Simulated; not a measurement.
We consider fcc Al, described by PBE (plane waves, PAW).

A relaxed, unreconstructed slab of the (310) face has 20 atoms, two equal faces of 25.816 Å² each and an energy of -10746.7887 eV. A bulk cell of 10 atoms with the same orientation and in-plane k mesh has -5375.0425 eV. Energies are extrapolated to zero smearing.

Run with plane-wave cutoff 500 eV, 14×10×1 k mesh (along the axes of the cell as run), Fermi–Dirac smearing 0.1 eV, scalar-relativistic PAW data made under PBE.

Worked out: γ = (E_slab − N E_bulk per atom)/2A = [-10746.7887 − 20 × (-5375.0425/10)]/(2 × 25.816) = 0.0638 eV/Å². With 16.022 J/m² per eV/Å² this is 1.02 J/m², or 1.65 eV per surface cell and face.
